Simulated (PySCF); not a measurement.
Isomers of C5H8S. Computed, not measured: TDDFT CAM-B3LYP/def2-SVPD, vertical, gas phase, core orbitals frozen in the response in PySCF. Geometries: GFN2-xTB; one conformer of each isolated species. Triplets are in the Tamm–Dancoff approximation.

A. `C(CC)C=C=S`
B. `C[C@@H]1CCC1=S`
C. `C=C1CC(S)C1`
D. `C(CC)(=C=S)C`

Lowest singlet levels (six at most, fewer where fewer were computed) with oscillator strengths:

1. 2.37 eV (f 0.000); 5.54 eV (f 0.012); 5.83 eV (f 0.011); 5.92 eV (f 0.001); 6.64 eV (f 0.275); 6.65 eV (f 0.418); T1 2.04 eV
2. 5.50 eV (f 0.005); 6.20 eV (f 0.028); 6.54 eV (f 0.006); 6.83 eV (f 0.298); 6.95 eV (f 0.015); 7.23 eV (f 0.037); T1 4.26 eV
3. 2.52 eV (f 0.000); 5.60 eV (f 0.215); 5.79 eV (f 0.015); 6.15 eV (f 0.076); 6.22 eV (f 0.004); 6.65 eV (f 0.018); T1 2.09 eV
4. 2.25 eV (f 0.000); 5.49 eV (f 0.024); 5.60 eV (f 0.014); 5.82 eV (f 0.000); 6.36 eV (f 0.020); 6.50 eV (f 0.395); T1 1.91 eV

Question: Which spectrum belongs to which structure?

Answer: 1 = A, 2 = C, 3 = B, 4 = D.
- A: S1 at 2.37 eV, HOMO→LUMO (99%); Löwdin shares by element: HOMO carbon 45% or more, sulfur 44%; LUMO carbon 48% or more, sulfur 41%, hydrogen 5% or more; HOMO -7.51 and LUMO -0.92 eV.
- B: S1 at 2.52 eV, HOMO→LUMO (98%); S1 has the pattern of n→π* at C=S; HOMO -7.64 and LUMO -0.91 eV.
- C: S1 at 5.50 eV, HOMO→LUMO+1 (52%), HOMO→LUMO (15%), HOMO→LUMO+2 (11%); Löwdin shares by element: HOMO sulfur 73%, carbon 14% or more, hydrogen 6% or more; LUMO carbon 47% or more, sulfur 11% (atoms not listed hold the other 42%); HOMO -8.17 and LUMO 0.93 eV; point group Cs.
- D: S1 at 2.25 eV, HOMO→LUMO (99%); Löwdin shares by element: HOMO sulfur 44%, carbon 43% or more; LUMO carbon 50% or more, sulfur 42%; HOMO -7.22 and LUMO -0.77 eV.
A and D have S1 within 0.12 eV of each other; their strongest listed levels stand at 6.65 eV (f 0.418) and 6.50 eV (f 0.395).

Timing: 4 timed runs behind this (TDDFT CAM-B3LYP/def2-SVPD; inputs of 14 atoms) needed 27 to 92 s of wall time each, on one thread of various Arm Neoverse and Intel Xeon processors (where recorded). Some hosts were shared with other jobs.
